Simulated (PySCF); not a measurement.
Point groups of optimised structures. The calculation used PBE0-D3(BJ)/def2-SVP geometry optimisation, gas phase in PySCF 2.14.0. The symmetry is that of the one conformer found, every atom within 0.08 Å of its image; none is proved a minimum here. The geometries of the anions come from a basis without diffuse functions.

(1) Point group, rotor type and polarity of `[O:1]=[CH:2]\[CH:3]=[CH:4]/[CH:5]=[CH:6]\[CH:7]=[CH:8]/[O-:9]` (charge -1) with O1–C2–C3–C4 180°, C3–C4–C5–C6 180°, C5–C6–C7–C8 180°?

(2) `[CH2:1]1[CH2:2][O:3][CH2:4][CH2:5][NH:6]1` with N6–C1–C2–O3 -54°, C1–C2–O3–C4 57°, C2–O3–C4–C5 -58°, O3–C4–C5–N6 54°: symmetry, top, dipole?

(3) What symmetry has `[CH3:1][B:2]([CH3:3])[c:4]1[cH:5][cH:6][cH:7][cH:8][cH:9]1` with H–C1–B2–C3 0° (nearest H), H–C3–B2–C1 0° (nearest H)?

(4) Point group, rotor type and polarity of `CN->B(Cl)(Cl)Cl` (B(NH2Me)Cl3)?

(5) Point group, rotor type and polarity of `[SiH3]` [radical]?

(6) Point group, rotor type and polarity of `[CH3:1][CH:2]([CH3:3])[C:4]([NH2:5])=[O:6]` with C1–C2–C4–N5 85°?

Results:

(1) Cs; near-prolate asymmetric top; symmetry number 1; 2 operations, which sort the 16 atoms into 16 sets; dipole about the centre of mass 1.34 D, in the ab plane, which is the mirror.

(2) Cs; asymmetric top; symmetry number 1; 2 operations, which sort the 15 atoms into 9 sets; dipole 1.25 D, in the ac plane, which is the mirror.

(3) C2v; asymmetric top; symmetry number 2; 4 operations, which sort the 20 atoms into 11 sets; dipole 0.51 D, along a, the twofold axis; A, B, C = 3246, 1131, 847.7 MHz.

(4) Cs; asymmetric top; symmetry number 1; 2 operations, which sort the 11 atoms into 8 sets; dipole 6.52 D, in the ac plane, which is the mirror; A, B, C = 1724, 1483, 1323 MHz.

(5) C3v; oblate symmetric top; symmetry number 3; 6 operations, which sort the 4 atoms into 2 sets; dipole 0.03 D; A, B, C = 139584, 139543, 82299 MHz.

(6) C1; asymmetric top; symmetry number 1; this conformer is chiral (no improper operation); dipole 3.63 D; A, B, C = 4896, 2947, 2316 MHz.

Time and hardware: 6 timed runs behind this (PBE0-D3(BJ)/def2-SVP geometry optimisation; inputs of 4 to 20 atoms) needed 1.4 to 84 s of wall time each (median 70 s), on one thread of various AMD EPYC and Arm Neoverse processors (where recorded). Some hosts were shared, so the times are rough.
